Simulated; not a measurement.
Born–Oppenheimer molecular dynamics of CH6NSi (9 atoms, charge 0, multiplicity 2). It starts at the highest image of a converged band. Of that band: The profile has 2 maxima (images 2, 4) with wells between them (image 3): this band takes more than one step, which may be the mechanism or a detour left from its start path. Neighbouring images differ by up to 2.8 eV, so the band resolves the path poorly. A vibrational analysis at the climbing image gives one clearly imaginary mode, 1448i cm⁻¹: a first-order saddle point.

Computed with UKS B3LYP-D4/def2-mTZVP.

```yaml
ensemble: NVE (velocity Verlet)
time_step: 0.5 fs
steps_asked: 200
starting_velocities_drawn_for: 100 K
seed: 8847
```

Frames 2.5 fs apart, positions in Å.

Velocities at 45.0 fs (Å/ps):

```
C -0.13 -1.72 5.80
Si 4.34 7.72 -4.65
N -5.63 -6.32 -4.94
H -0.12 6.59 -3.74
H -25.31 -64.42 33.13
H 2.68 24.76 62.06
H 16.11 2.72 9.20
H -33.87 -32.66 14.77
H -0.63 -43.79 13.80
```

```xyz
9
Properties=species:S:1:pos:R:3 time_fs=45.0 energy_less_start_eV=-0.950 T=1147
C -1.086 0.354 -1.187
Si 0.625 0.714 -0.443
N 0.293 -0.913 1.447
H -2.022 0.919 -1.048
H -1.048 -0.160 -2.173
H 0.569 -0.661 2.442
H 1.182 -0.526 -1.075
H 0.688 -1.734 1.040
H -0.689 -1.147 1.373
9
Properties=species:S:1:pos:R:3 time_fs=47.5 energy_less_start_eV=-0.628 T=796
C -1.086 0.350 -1.174
Si 0.635 0.732 -0.454
N 0.278 -0.926 1.438
H -2.010 0.927 -1.054
H -1.117 -0.308 -2.072
H 0.557 -0.637 2.511
H 1.235 -0.525 -1.054
H 0.644 -1.825 1.091
H -0.704 -1.234 1.423
9
Properties=species:S:1:pos:R:3 time_fs=50.0 energy_less_start_eV=-0.929 T=1121
C -1.083 0.345 -1.163
Si 0.642 0.749 -0.465
N 0.263 -0.938 1.436
H -1.983 0.926 -1.048
H -1.190 -0.426 -1.942
H 0.508 -0.694 2.388
H 1.302 -0.526 -1.034
H 0.667 -1.879 1.182
H -0.725 -1.258 1.497
9
Properties=species:S:1:pos:R:3 time_fs=52.5 energy_less_start_eV=-0.709 T=884
C -1.076 0.338 -1.154
Si 0.649 0.764 -0.475
N 0.242 -0.957 1.429
H -1.966 0.937 -1.029
H -1.264 -0.522 -1.801
H 0.489 -0.747 2.297
H 1.368 -0.511 -1.012
H 0.714 -1.855 1.296
H -0.732 -1.228 1.565
9
Properties=species:S:1:pos:R:3 time_fs=55.0 energy_less_start_eV=-0.699 T=871
C -1.068 0.329 -1.146
Si 0.655 0.778 -0.484
N 0.217 -0.982 1.409
H -1.953 0.964 -0.998
H -1.334 -0.607 -1.661
H 0.549 -0.707 2.417
H 1.420 -0.474 -0.989
H 0.767 -1.819 1.377
H -0.752 -1.187 1.600
9
Properties=species:S:1:pos:R:3 time_fs=57.5 energy_less_start_eV=-0.426 T=573
C -1.060 0.317 -1.138
Si 0.660 0.789 -0.493
N 0.197 -1.002 1.402
H -1.919 0.987 -0.969
H -1.395 -0.671 -1.517
H 0.575 -0.642 2.440
H 1.457 -0.421 -0.975
H 0.806 -1.835 1.402
H -0.794 -1.172 1.609
9
Properties=species:S:1:pos:R:3 time_fs=60.0 energy_less_start_eV=-0.795 T=973
C -1.055 0.303 -1.130
Si 0.665 0.800 -0.500
N 0.186 -1.014 1.411
H -1.864 1.004 -0.950
H -1.438 -0.704 -1.364
H 0.527 -0.596 2.282
H 1.486 -0.367 -0.976
H 0.784 -1.863 1.381
H -0.813 -1.194 1.593
9
Properties=species:S:1:pos:R:3 time_fs=62.5 energy_less_start_eV=-0.643 T=812
C -1.049 0.288 -1.121
Si 0.669 0.810 -0.506
N 0.177 -1.026 1.422
H -1.814 1.029 -0.946
H -1.464 -0.716 -1.208
H 0.477 -0.509 2.132
H 1.520 -0.326 -0.999
H 0.699 -1.880 1.333
H -0.798 -1.242 1.556
9
Properties=species:S:1:pos:R:3 time_fs=65.0 energy_less_start_eV=-0.547 T=703
C -1.040 0.273 -1.109
Si 0.671 0.819 -0.511
N 0.165 -1.043 1.421
H -1.784 1.064 -0.961
H -1.477 -0.726 -1.057
H 0.499 -0.322 2.153
H 1.560 -0.297 -1.042
H 0.628 -1.912 1.286
H -0.797 -1.293 1.515
9
Properties=species:S:1:pos:R:3 time_fs=67.5 energy_less_start_eV=-0.303 T=437
C -1.030 0.262 -1.094
Si 0.672 0.826 -0.515
N 0.153 -1.050 1.419
H -1.763 1.085 -1.003
H -1.478 -0.730 -0.915
H 0.498 -0.254 2.124
H 1.598 -0.269 -1.093
H 0.626 -1.955 1.267
H -0.836 -1.315 1.492
9
Properties=species:S:1:pos:R:3 time_fs=70.0 energy_less_start_eV=-0.546 T=698
C -1.020 0.255 -1.075
Si 0.672 0.830 -0.520
N 0.142 -1.052 1.418
H -1.743 1.076 -1.072
H -1.461 -0.711 -0.792
H 0.451 -0.360 2.014
H 1.626 -0.228 -1.143
H 0.662 -1.937 1.293
H -0.857 -1.287 1.488
9
Properties=species:S:1:pos:R:3 time_fs=72.5 energy_less_start_eV=-0.587 T=744
C -1.008 0.251 -1.053
Si 0.671 0.832 -0.525
N 0.127 -1.063 1.406
H -1.735 1.047 -1.164
H -1.433 -0.675 -0.691
H 0.453 -0.412 2.016
H 1.636 -0.175 -1.183
H 0.705 -1.861 1.354
H -0.845 -1.228 1.495
```

Of the whole run (100 fs, mean temperature of the second half 663 K): The conserved energy stayed within 0.76 meV per atom of its start (net change 0.12 meV per atom), so the integration is sound. The system heated up, since it started high on the potential surface and ran downhill. A run of 0.1 ps of so small a system gives no equilibrium averages.

Time of the run: 7.4 min on 2 threads of Arm Neoverse V1, with other jobs on the host, peak memory 0.17 GiB.
